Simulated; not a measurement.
We consider SnS (Pnma, No. 62), described by r²SCAN+rVV10 (plane waves, PAW).

Run with plane-wave cutoff 560 eV, 8×8×4 k mesh (along the axes of the cell as run), Fermi–Dirac smearing 0.01 eV, scalar-relativistic PAW data made under PBE.

Properties against volume:

Shape and atoms are relaxed at each volume.

```tsv
V (Å³/atom)	P (GPa)	direct gap at Γ (eV)
23.574	1.46	1.684
24.065	0.67	1.708
24.557	0.01	1.727
25.048	-0.56	1.744
25.539	-1.02	1.747
```

The fundamental gap (1.07 eV at the equilibrium volume, with added k points) lies elsewhere than Γ–Γ.

Note: the relaxation could not lower the start's symmetry, so the cell can be a saddle point above a distorted one; the bulk modulus comes from volumes at which shape and atoms were relaxed.

Spin–orbit coupling is not included.
